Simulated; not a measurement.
System: cubic perovskite CsSnBr₃. Method: r²SCAN+rVV10 (plane waves, PAW).

Run with plane-wave cutoff 560 eV, 6×6×6 k mesh, Fermi–Dirac smearing 0.01 eV, scalar-relativistic PAW data made under PBE.

Response to compression and expansion:

```csv
V (Å³/atom),P (GPa),direct gap at Γ (eV),smallest gap on the k mesh (eV)
36.221,1.70,5.849,0.067
36.991,1.07,5.803,0.205
37.762,0.51,5.759,0.336
38.533,0.00,5.717,0.459
39.303,-0.45,5.676,0.576
40.074,-0.86,5.638,0.685
40.845,-1.22,5.601,0.788
```

The fundamental gap (0.46 eV at the equilibrium volume, with added k points) lies elsewhere than Γ–Γ.

Note: the relaxation could not lower the start's symmetry, so the cell can be a saddle point above a distorted one.

Spin–orbit coupling is not included.
